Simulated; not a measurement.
**C2HClF2 (SMILES FC(F)=CCl): PBE0/6-31G(d) (spherical functions)**

What is the energy change on altering one bond length of C2HClF2 at PBE0/6-31G* (spherical functions)? 

Program for the calculation: unnamed code.

68 further runs of the same task are left out: 68 set aside as unsound or not needed.

### Step 1. The system as given

C2HClF2: 6 atoms, total charge 0, spin state singlet. As SMILES, `FC(F)=CCl`. The coordinates come from a PBE0-D4/def2-TZVP relaxation.

Bond lengths: F1–C2 1.312 Å, C2–F3 1.305 Å, C2–C4 1.321 Å, C4–Cl5 1.706 Å, C4–H6 1.079 Å. Angles: F1–C2–F3 111.1°, F1–C2–C4 123.1°, F3–C2–C4 125.8°, C2–C4–Cl5 122.3°, C2–C4–H6 120.1°, Cl5–C4–H6 117.5°.

### Step 2. The energy at PBE0/6-31G(d) (spherical functions)

File job.yaml:

```yaml
crystal:
  periodic: [false, false, false]
  atoms:
    - {symbol: F, position_ang: [0.901010, -0.810380, 1.342040]}
    - {symbol: C, position_ang: [0.267650, -0.562200, 0.220370]}
    - {symbol: F, position_ang: [0.192510, -1.632620, -0.522730]}
    - {symbol: C, position_ang: [-0.218360, 0.626770, -0.086550]}
    - {symbol: Cl, position_ang: [-1.039010, 0.926430, -1.552100]}
    - {symbol: H, position_ang: [-0.103800, 1.452000, 0.598970]}
basis:
  gaussian:
    orbitals: 6-31G_st_-spherical.json
accuracy: high
total_charge: 0
output: {orbitals: {seedname: orbitals}}
hamiltonian:
  xc: {name: PBE0}
```

The basis set 6-31G* is read from a file made from the Basis Set Exchange's data (not shown).

On the command line:

```bash
$ dft run job.yaml --threads 1 --pin off --max-ram 3480MiB --events-out events.jsonl --progress --plain --runs-dir runs
```

Log:

```text
Warning: RAYON_NUM_THREADS=1 ignored (pool sized by the plan → 1); use --threads N
Functional definition: PBE0
  name "PBE0"
  parameter a = 0.25
  parameter kappa = 0.804
  parameter beta = 0.06672455060314922
  exchange = (1 - a)*pbe_x(kappa = kappa, mu = beta*pi^2/3) + a*exact_x
  correlation = pbe_c(beta = beta)
1683 factors; integrals over basis functions are off by at most 5.4e-9 eV
mean field evaluation 1: about -20030.9891 eV, gradient 3.1e1 eV
mean field evaluation 2: about -20029.7363 eV, gradient 3.8e1 eV
mean field evaluation 4: about -20032.8724 eV, gradient 1.7e0 eV
mean field evaluation 8: about -20033.0918 eV, gradient 2.2e-1 eV
mean field evaluation 16: about -20033.0920 eV, gradient 1.0e-4 eV
mean field -20033.09197096 eV, -736.2025510152 hartree, gradient 6.0e-8 eV, S^2 0.000000; 0 other end points of the search recorded, 0 dependent functions left out
reference -20033.09197240 eV, -736.2025510683 hartree; 24, 24 occupied and 52, 52 virtual orbitals, 1683 factors
Total energy: -20033.09197240 eV, -736.2025510683 hartree
```

It took 5.7 s on 1 thread of Arm Neoverse V1, shared host; peak memory 0.23 GiB.

### Step 3. The distorted shape, same level

File in.yaml:

```yaml
crystal:
  periodic: [false, false, false]
  atoms:
    - {symbol: F, position_ang: [0.973904, -0.988707, 1.388073]}
    - {symbol: C, position_ang: [0.340544, -0.740527, 0.266403]}
    - {symbol: F, position_ang: [0.265404, -1.810947, -0.476697]}
    - {symbol: C, position_ang: [-0.218360, 0.626770, -0.086550]}
    - {symbol: Cl, position_ang: [-1.039010, 0.926430, -1.552100]}
    - {symbol: H, position_ang: [-0.103800, 1.452000, 0.598970]}
basis:
  gaussian: {orbitals: 6-31G_st_-spherical.json}
hamiltonian: {xc: {name: PBE0}}
accuracy: high
output: {orbitals: {seedname: orbitals}}
```

The basis set 6-31G* is read from a file made from the Basis Set Exchange's data (not shown).

On the command line:

```bash
$ dft run in.yaml --threads 1 --pin off --max-ram 3480MiB --events-out events.jsonl --progress --plain --runs-dir runs
```

Log:

```text
Warning: RAYON_NUM_THREADS=1 ignored (pool sized by the plan → 1); use --threads N
[... 7 set-up lines as earlier in the session ...]
1671 factors; integrals over basis functions are off by at most 5.1e-9 eV
mean field evaluation 1: about -20029.8107 eV, gradient 3.3e1 eV
mean field evaluation 2: about -20024.5148 eV, gradient 5.6e1 eV
mean field evaluation 4: about -20032.0438 eV, gradient 2.9e0 eV
mean field evaluation 8: about -20032.2551 eV, gradient 1.9e-1 eV
mean field evaluation 16: about -20032.2552 eV, gradient 1.3e-4 eV
mean field -20032.25520100 eV, -736.1718002864 hartree, gradient 5.3e-8 eV, S^2 0.000000; 0 other end points of the search recorded, 0 dependent functions left out
reference -20032.25520247 eV, -736.1718003406 hartree; 24, 24 occupied and 52, 52 virtual orbitals, 1671 factors
Total energy: -20032.25520247 eV, -736.1718003406 hartree
```

Run time: 5.7 s. Hardware: 1 thread of Arm Neoverse V1, shared host; peak memory 0.23 GiB.

### Step 4. Results

Level: PBE0/6-31G* (spherical functions).

```
                                                         quantity          value
                                        first shape: total energy  -736.20255 Eh
                                         first shape: HOMO energy       -7.19 eV
                                         first shape: LUMO energy        0.60 eV
                                       first shape: HOMO–LUMO gap        7.79 eV
                                    distorted shape: total energy  -736.17180 Eh
                                     distorted shape: HOMO energy       -6.57 eV
                                     distorted shape: LUMO energy       -0.47 eV
                                   distorted shape: HOMO–LUMO gap        6.10 eV
energy change with the C2–C4 bond stretched from 1.321 to 1.519 Å       0.837 eV
```

In words: With the C2–C4 bond stretched from 1.321 to 1.519 Å the energy rises by 0.84 eV (80.7 kJ/mol). The first shape isn't relaxed at this level, so the change isn't measured from a minimum.
